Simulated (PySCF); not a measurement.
C4H5NO.
Numbering: `[CH3:1][C@@:2]1([C:3]#[N:4])[CH2:5][O:6]1` (hydrogens: H7, H8, H9 on C1; H10, H11 on C5)

The closed-shell ground state was solved at several levels (PySCF, density fitting, gas phase, non-relativistic). Geometry: GFN2-xTB; no solvent, vibrations or thermal averaging.

```json
{"level": "PBE0/pcSseg-1", "basis functions": "127", "HOMO (eV)": "-8.77", "LUMO (eV)": "0.13", "gap (eV)": "8.90", "dipole (D)": "3.97"}
{"level": "CAM-B3LYP/def2-SVPD", "basis functions": "163", "HOMO (eV)": "-10.34", "LUMO (eV)": "1.06", "gap (eV)": "11.40", "dipole (D)": "4.00"}
```

Q: What might B3LYP/pcJ-1 (212 basis functions) give for the same quantities?

A: HOMO -8.49 eV, LUMO -0.12 eV, gap 8.37 eV, dipole 3.95 D.

Q: Over all these levels, which gives the widest orbital gap and which the narrowest?

A: CAM-B3LYP/def2-SVPD (range-separated hybrid) has the widest, 11.40 eV, and B3LYP/pcJ-1 (global hybrid, 20 % exact exchange) the narrowest, 8.37 eV. Functional and basis both differ between the two, so the spread mixes both effects.

Q: How far do the dipole and the HOMO energy spread over the levels?

A: The dipole runs from 3.95 to 4.00 D (mean 3.97 D) and the HOMO from -10.34 to -8.49 eV.

Wall time of the runs with 11 atoms in the input: PBE0/pcSseg-1 NMR shielding, 8.1 s on one thread of Intel Xeon 6975P-C; B3LYP/pcJ-1 indirect spin-spin coupling, 16 s on one thread of Intel Xeon 6975P-C; TDDFT CAM-B3LYP/def2-SVPD, 21 s on one thread of Intel Xeon Platinum 8375C. This isn't a like-for-like benchmark. The hosts were shared with other jobs, which can slow a run.
